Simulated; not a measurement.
## How the surface energy of the (110) face (lowest termination tried) of rock-salt SrTe moves with the method

No measured value is used here.

| level (code) | value (J/m²) |
|---|---|
| PBE | 0.57 |
| PBEsol | 0.64 |
| r²SCAN | 0.65 |

Computed faces are unreconstructed. Each level is taken at its own relaxed cell. The program's density-functional and Hartree–Fock values are scalar-relativistic unless marked +SOC, with PAW data made under PBE.

The program is a quantum-chemistry and plane-wave code.
